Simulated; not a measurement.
Input for the program: R-CCSD(T)/aug-cc-pV(D+d)Z on CH5N (SMILES CN) with ghost functions, monomers drawn apart or pushed together. Files ending in .json are basis or fitting sets from the Basis Set Exchange.

Input:
```yaml
crystal:
  periodic: [false, false, false]
  atoms:
    - {symbol: C, position_ang: [0.41789694, 0.39042539, 0.46302077]}
    - {symbol: N, position_ang: [-0.36244509, -0.81726267, 0.73830265]}
    - {symbol: H, position_ang: [1.42490951, 0.26215137, 0.86160730]}
    - {symbol: H, position_ang: [-0.03481555, 1.23311760, 0.98713314]}
    - {symbol: H, position_ang: [0.50299301, 0.64915419, -0.59933612]}
    - {symbol: H, position_ang: [0.06952974, -1.63557122, 0.32693966]}
    - {symbol: H, position_ang: [-1.29529510, -0.74310501, 0.35045212]}
basis:
  gaussian:
    orbitals: aug-cc-pV_D+d_Z.json
    ghost_atoms:
      - {symbol: C, position_ang: [1.16240676, 0.11038600, 4.60626454]}
      - {symbol: S, position_ang: [-0.64502322, -0.07191821, 4.45244664]}
      - {symbol: H, position_ang: [1.55048070, 0.82856142, 3.88600968]}
      - {symbol: H, position_ang: [1.35936828, 0.48155047, 5.61056464]}
      - {symbol: H, position_ang: [1.66517442, -0.84710982, 4.48317820]}
      - {symbol: H, position_ang: [-0.63847530, -0.56661092, 3.19119244]}
magnetization: {spin_polarized: false}
correlation: {method: ccsd_t, electrons: outside_noble_gas}
scf: {lower_state_search: off}
```

Output:

```
WARN dft: RAYON_NUM_THREADS=1 ignored (pool sized by the plan → 1); use --threads N
Functional definition: HF
these checks for a lower state are left out or cut short: stability, starts, cluster_reference, orbital_swaps, neighbouring_geometries, increment
integrals: 0.64 GiB planned
1530 factors; integrals over basis functions are off by at most 1.3e-3 eV
mean field: 0.45 GiB planned
mean field evaluation 1: about -2588.9598 eV, gradient 3.2e1 eV
mean field evaluation 2: about -2588.9600 eV, gradient 3.2e1 eV
mean field evaluation 4: about -2591.3440 eV, gradient 2.6e0 eV
mean field evaluation 8: about -2591.3682 eV, gradient 1.8e-4 eV
mean field -2591.36822448 eV, -95.2310257574 hartree, gradient 2.3e-6 eV, S^2 0.000000; 0 other end points of the search recorded, 0 dependent functions left out
2 core orbitals not correlated
reference -2591.36822448 eV, -95.2310257574 hartree; 7, 7 occupied and 173, 173 virtual orbitals, 1530 factors
second order -9.33896424 eV of doubles, -0.00000000 eV of singles
coupled cluster: 2.00 GiB planned
cycle   1  -9.85085837 eV  change   -5.1e-1 eV  update   6.0e-2
cycle   2  -10.09584042 eV  change   -2.4e-1 eV  update   1.8e-2
cycle   3  -10.13728356 eV  change   -4.1e-2 eV  update   7.0e-3
cycle   4  -10.13670962 eV  change    5.7e-4 eV  update   1.8e-3
cycle   5  -10.13681653 eV  change   -1.1e-4 eV  update   6.9e-4
cycle   6  -10.13688967 eV  change   -7.3e-5 eV  update   2.4e-4
cycle   7  -10.13681516 eV  change    7.5e-5 eV  update   9.4e-5
cycle   8  -10.13679929 eV  change    1.6e-5 eV  update   3.7e-5
cycle   9  -10.13679884 eV  change    4.5e-7 eV  update   1.5e-5
perturbative correction -0.29200580 eV, -0.0107310152 hartree
Total energy: -2601.79702912 eV, -95.6142772589 hartree
Checks for a lower state left out: stability, starts, cluster_reference, orbital_swaps, neighbouring_geometries, increment
```

The calculation finished and met its thresholds.

Cost: very roughly 30 core-seconds.
